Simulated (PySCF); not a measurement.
Molecule: `[C@H]1(F)C=CC1`, C4H5F.

Geometry:
```tsv
atom	x (Å)	y (Å)	z (Å)
F1	-1.847	0.801	0.504
C2	-0.851	0.366	-0.328
C3	0.520	0.950	-0.120
C4	1.076	-0.254	0.081
C5	-0.229	-1.012	0.025
H6	-1.225	0.432	-1.366
H7	0.905	1.970	-0.182
H8	2.110	-0.591	0.199
H9	-0.326	-1.812	-0.727
H10	-0.593	-1.381	0.997
```

Geometry PBE0-D3(BJ)/def2-SVP throughout; GIAO in PySCF 2.14, gas phase, one conformer, non-relativistic; equivalent atoms averaged; functional PBE0.

(1) How do the absolute shieldings σ depend on the basis set? (a selection of nuclei; ppm; last column core-seconds on 1 thread of an Arm Neoverse V1, shared host)

(2) Which nucleus among those listed moves most, in ppm?

(3) Taking the largest basis, pcSseg-2 (250 functions), as the yardstick, rank the others by their worst heavy-atom deviation.

Results:

(1) 
| basis set | functions | F1 | C4 | C3 | C2 | C5 | H7 | H8 | H6 | H10 | core-s |
| --- | --- | --- | --- | --- | --- | --- | --- | --- | --- | --- | --- |
| STO-3G | 30 | 424.4 | 113.8 | 114.9 | 166.2 | 196.6 | 26.82 | 26.92 | 29.65 | 30.48 | 1.8 |
| 6-31G | 55 | 377.5 | 61.9 | 61.8 | 115.2 | 158.5 | 25.94 | 26.02 | 27.34 | 29.61 | 3.3 |
| pcSseg-0 | 55 | 395.3 | 39.0 | 39.2 | 102.5 | 149.4 | 26.44 | 26.51 | 27.59 | 29.84 | 3.1 |
| 6-31G* | 80 | 380.5 | 60.0 | 59.7 | 111.6 | 154.9 | 25.71 | 25.70 | 26.74 | 29.31 | 4.4 |
| def2-SVP | 95 | 385.9 | 55.0 | 54.9 | 111.1 | 156.1 | 25.13 | 25.08 | 26.46 | 28.87 | 5 |
| cc-pVDZ | 95 | 375.5 | 56.7 | 56.5 | 112.1 | 155.9 | 24.97 | 24.89 | 26.18 | 28.70 | 5.5 |
| pcSseg-1 | 110 | 364.1 | 36.0 | 36.1 | 96.8 | 141.9 | 24.81 | 24.79 | 26.04 | 28.50 | 6.4 |
| aug-cc-pVDZ | 160 | 371.0 | 55.9 | 55.8 | 110.8 | 154.5 | 24.88 | 24.77 | 26.04 | 28.70 | 11 |
| 6-311+G(2d,p) | 165 | 363.6 | 41.2 | 41.0 | 99.9 | 144.9 | 25.05 | 24.92 | 26.19 | 28.83 | 11 |
| def2-TZVP | 185 | 366.2 | 39.7 | 40.0 | 98.3 | 144.5 | 25.00 | 24.90 | 26.22 | 28.83 | 13 |
| cc-pVTZ | 220 | 367.2 | 41.4 | 41.7 | 99.7 | 145.3 | 24.84 | 24.75 | 26.04 | 28.67 | 17 |
| IGLO-III | 225 | 363.5 | 33.7 | 33.5 | 94.1 | 140.8 | 24.95 | 24.83 | 26.06 | 28.69 | 19 |
| pcSseg-2 | 250 | 363.4 | 32.6 | 32.6 | 93.7 | 140.9 | 24.76 | 24.66 | 25.96 | 28.58 | 21 |

(2) C3 (alkene CH): from 32.6 ppm with pcSseg-2 to 114.9 ppm with STO-3G. The smallest spread is 1.98 ppm, at H10. Proton shifts span only some 12 ppm, so a few tenths of a ppm matter as much there as several ppm in carbon.

(3) IGLO-III 1.1 ppm (225 functions), pcSseg-1 3.6 ppm (110 functions), def2-TZVP 7.4 ppm (185 functions), 6-311+G(2d,p) 8.5 ppm (165 functions), cc-pVTZ 9.1 ppm (220 functions), def2-SVP 22.5 ppm (95 functions), aug-cc-pVDZ 23.3 ppm (160 functions), cc-pVDZ 24.1 ppm (95 functions), 6-31G* 27.3 ppm (80 functions), 6-31G 29.3 ppm (55 functions), pcSseg-0 31.9 ppm (55 functions), STO-3G 82.3 ppm (30 functions).

A small basis that lands close on one nucleus may do so by chance; judge by the trend and by all nuclei.
